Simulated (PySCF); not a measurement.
## Calibrating a computed gas-phase acidity (ΔG)

These are calculated values, ωB97X-D3(BJ)/ma-def2-TZVP in PySCF (grid level 2) at geometries from PBE0-D3(BJ)/ma-def2-SVP. Zero-point and thermal terms (298.15 K, 1 bar) come from unscaled PBE0-D3(BJ)/ma-def2-SVP harmonic frequencies, with soft modes damped to free rotors in the entropy.

| molecule | computed / kJ/mol | measured / kJ/mol |
| --- | --- | --- |
| acetylene, `C#C` (C2H2) | 1551 | 1550 |
| 1-pentyne, `C#CCCC` (C5H8) | 1571 | ? |
| propyne, `C#CC` (C3H4) | 1578 | 1562 |
| 1,2-butadiene, `C=C=CC` (C4H6) | 1595 | 1574 |
| isoprene, `C=CC(=C)C` (C5H8) | 1609 | 1586 |
| ethenylcyclopropane, `C=CC1CC1` (C5H8) | 1636 | 1617 |
| `C1CCC1` (C4H8) | 1718 | 1714 |

Task: Fit a straight line to the complete rows and predict the measured value of 1-pentyne, `C#CCCC` (C5H8).

Result: measured = -48.4 + 1.021·computed (6 points, rms 8 kJ/mol, correlation 0.988). At 1571 this gives 1556 kJ/mol; the measured value is 1556 kJ/mol, so the fit is off by 0.

Measured values: NIST Chemistry WebBook, evaluated or the median of agreeing entries.

(1-pentyne) Structures, frequencies and single points took 14 min of wall time on 1 thread of AMD EPYC 9R45 96-Core (shared host), launched as `OMP_NUM_THREADS=1 python redox_run.py task.json out`.
